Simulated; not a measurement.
Input for the program: R-wB97M-V/def2-TZVPPD on C2H6 (SMILES CC) with ghost functions, monomers drawn apart or pushed together. Files ending in .json are basis or fitting sets from the Basis Set Exchange.

Input:
```yaml
crystal:
  periodic: [false, false, false]
  atoms:
    - {symbol: C, position_ang: [-0.52661779, 0.55891932, 0.23314063]}
    - {symbol: C, position_ang: [0.54676888, -0.52324371, 0.16283820]}
    - {symbol: H, position_ang: [-1.27738849, 0.42071560, -0.54716794]}
    - {symbol: H, position_ang: [-0.09607454, 1.55381185, 0.10066624]}
    - {symbol: H, position_ang: [-1.04303410, 0.54068347, 1.19447895]}
    - {symbol: H, position_ang: [0.11664766, -1.51697165, 0.30424052]}
    - {symbol: H, position_ang: [1.30963341, -0.38017185, 0.93139916]}
    - {symbol: H, position_ang: [1.05493797, -0.52025542, -0.80339771]}
basis:
  gaussian:
    orbitals: def2-TZVPPD.json
    ghost_atoms:
      - {symbol: C, position_ang: [0.85919538, 0.84261812, 4.99181755]}
      - {symbol: S, position_ang: [-0.29750454, -0.54674824, 5.21787967]}
      - {symbol: H, position_ang: [0.73123218, 1.30745700, 4.01675276]}
      - {symbol: H, position_ang: [0.61372930, 1.57019646, 5.76349519]}
      - {symbol: H, position_ang: [1.89039134, 0.52341856, 5.12652651]}
      - {symbol: H, position_ang: [0.16939975, -1.31298725, 4.21953373]}
hamiltonian:
  xc: {name: wB97M-V}
scf: {lower_state_search: off}
```

The head of its log:

```
WARN dft: RAYON_NUM_THREADS=1 ignored (pool sized by the plan → 1); use --threads N
Functional definition: wB97M-V
these checks for a lower state are left out or cut short: stability, starts, cluster_reference, orbital_swaps, neighbouring_geometries, increment
integrals: 0.37 GiB planned
1381 factors; their error is unknown
integrals: 0.41 GiB planned
455 factors; integrals over basis functions are off by at most 3.6e-5 eV
mean field: 1.86 GiB planned
mean field evaluation 1: about -2167.8164 eV, gradient 4.0e1 eV
mean field evaluation 2: about -2169.3327 eV, gradient 3.0e1 eV
```

Predict the final total energy.

-79.7948 hartree.
